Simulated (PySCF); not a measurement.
## Gas-phase XPS of `COCC[PH2+]C`, computed

Compound: C4H12OP (charge +1).
Z-matrix (Å and degrees, PBE0-D3(BJ)/def2-SVP geometry), rows numbered from 1:
```
C 
O   1  1.4120
C   2  1.3970  1  115.01
C   3  1.5232  2  105.62  1  -176.37
P   4  1.8129  3  109.02  2   -34.83
C   5  1.7952  4  114.58  3   -53.99
H   1  1.1032  2  110.88  3    62.07
H   1  1.0969  2  107.40  3  -179.05
H   1  1.1043  2  111.37  3   -59.45
H   3  1.1055  2  112.22  1   -56.56
H   3  1.1083  2  111.27  1    63.55
H   4  1.1025  3  112.13  2    81.85
H   4  1.1010  3  113.10  2  -155.93
H   5  1.4049  4  110.51  3    71.88
H   5  1.4108  4  107.36  3  -174.22
H   6  1.0998  5  109.41  4  -177.24
H   6  1.0998  5  109.47  4   -57.49
H   6  1.0983  5  108.52  4    62.99
```

The calculation used PySCF 2.14.0, delta-SCF UKS SCAN, pcX-2 on the ionised atom, pcseg-1 elsewhere, spin-free X2C. Vertical ΔSCF values, vacuum level as zero.

Problem. What binding energy does each computed site have?

Solution. 
```json
{"atom(s)": "P5", "environment": "phosphonium phosphorus", "level": "P 1s", "binding energy (eV)": "2157.19", "2p1/2 (eV)": "–", "above the level's lowest (eV)": "0.00", "count": "1"}
{"atom(s)": "O2", "environment": "ether oxygen", "level": "O 1s", "binding energy (eV)": "542.80", "2p1/2 (eV)": "–", "above the level's lowest (eV)": "0.00", "count": "1"}
{"atom(s)": "C3", "environment": "sp3 carbon bound to oxygen", "level": "C 1s", "binding energy (eV)": "296.76", "2p1/2 (eV)": "–", "above the level's lowest (eV)": "+0.80", "count": "1"}
{"atom(s)": "C6", "environment": "sp3 carbon bound to phosphorus", "level": "C 1s", "binding energy (eV)": "296.10", "2p1/2 (eV)": "–", "above the level's lowest (eV)": "+0.14", "count": "1"}
{"atom(s)": "C4", "environment": "sp3 carbon bound to phosphorus", "level": "C 1s", "binding energy (eV)": "296.09", "2p1/2 (eV)": "–", "above the level's lowest (eV)": "+0.13", "count": "1"}
{"atom(s)": "C1", "environment": "methoxy carbon", "level": "C 1s", "binding energy (eV)": "295.96", "2p1/2 (eV)": "–", "above the level's lowest (eV)": "0.00", "count": "1"}
{"atom(s)": "P5", "environment": "phosphonium phosphorus", "level": "P 2p3/2", "binding energy (eV)": "143.52", "2p1/2 (eV)": "144.40", "above the level's lowest (eV)": "0.00", "count": "1"}
```

Lowest listed C 1s: C1, bonded to O and 3 H. Highest, 0.80 eV above it: C3, bonded to O, C and 2 H. Summing the Pauling electronegativity differences to the bonded atoms, each weighted by its formal bond order, gives -0.16 for the lowest site and +0.19 for the highest; no listed site has a larger sum than the highest. The smallest sum, -1.41, belongs to C6, 0.14 eV above the lowest. The values 296.09 and 296.10 eV lie too close for their order to be trusted.

Problem. What is the longest wavelength that can ionise O 1s of O2 (atom 2) vertically?

Solution. λ = hc/E = 12398.42 eV Å / 542.80 eV = 22.842 Å.

The 2p values aren't plain energy differences: one relaxed spin-free 2p hole is combined with a matrix within the shell (ground-state 2p orbital-energy differences and spin–orbit coupling). 2p3/2, the mean of its two sublevels, lies a third of the splitting below the shell's mean and 2p1/2 two thirds above it; the statistical areas are 2:1. 2p1/2 minus 2p3/2 (ligand field included): P 0.89 eV. The species carries charge +1, so core ionisation leaves charge +2. Isolated species at its PBE0-D3(BJ)/def2-SVP geometry (one conformer only).

The run took 82 s wall on one thread of an Arm Neoverse V1, no GPU, on a shared host, and the process peaked at 0.73 GiB of memory.
